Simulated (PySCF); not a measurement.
Match the calculated data to a structure.

All candidates are C2H2ClF.

| technique | computed result |
| --- | --- |
| Rotational structure | rotational constants A, B, C: 16.839, 3.719, 3.046 GHz [PBE0-D3(BJ)/def2-TZVP] |
| NMR, other nuclei | isotropic shieldings of nuclei other than C and H, by class: 301 (1 F), 802 (1 Cl) ppm [GIAO B97-2/pcSseg-2] |
| 13C NMR | chemical shifts (computed TMS as zero) by class: 159.0 (1 C), 113.5 (1 C) ppm [GIAO B97-2/pcSseg-2] |
| 1H NMR | chemical shifts (computed TMS as zero) by class: 6.98 (1 H), 5.62 (1 H) ppm [GIAO B97-2/pcSseg-2] |
| Dipole | 2.13 D [B97-2/pcSseg-2] |

Electronic properties: PySCF, gas phase, density fitting. Levels stand in brackets. Isolated species at its PBE0-D3(BJ)/def2-TZVP geometry, gas phase. NMR values are class means; diastereotopic atoms form classes of their own.

Question: Which candidate is it?
A. `F/C=C\Cl` (cis-1-chloro-2-fluoroethylene)
B. `C=C(F)Cl` (1-chloro-1-fluoroethylene)
C. `F/C=C/Cl` (trans-1-chloro-2-fluoroethylene)

Answer: A. It is `F/C=C\Cl`. Numbering: `[F:1]/[CH:2]=[CH:3]\[Cl:4]`. Its formula, C2H2ClF, gives 1 degree of unsaturation: 0 rings and 1 π bond in the structure found. 2 carbons fall into 2 classes; from least to most shielded: vinylic C–F carbon [C2] (159.0 ppm), vinylic C–Cl carbon [C3] (113.5 ppm). Hydrogen classes from least to most shielded: 1 H on a vinylic C–F carbon, C2 (6.98 ppm), 1 H on a vinylic C–Cl carbon, C3 (5.62 ppm). The other shieldings belong to: 301 ppm, vinyl fluorine [F1]; 802 ppm, vinyl chlorine [Cl4]. The optimised geometry has point group Cs and is an asymmetric top.

The others, at the same levels:
- `F/C=C/Cl` fails: its computed 13C shifts are 162.5 (1 C), 119.0 (1 C) ppm, 1H shifts are 7.14 (1 H), 6.34 (1 H) ppm and rotational constant A is 55.059 GHz (against 16.839 GHz).
- `C=C(F)Cl` fails: its computed 13C shifts are 167.8 (1 C), 94.7 (1 C) ppm, 1H shifts are 4.89 (1 H), 4.70 (1 H) ppm and rotational constant A is 10.780 GHz (against 16.839 GHz).

Wall times with 6 atoms in the input: B97-2/pcSseg-2 NMR shielding (3 runs), 8.9 to 16 s each; PBE0-D3(BJ)/def2-TZVP geometry optimisation (3 runs), 47 to 73 s each. They ran on one thread of Arm Neoverse N1 or Arm Neoverse V1. This isn't a like-for-like benchmark. The hosts were shared with other jobs.
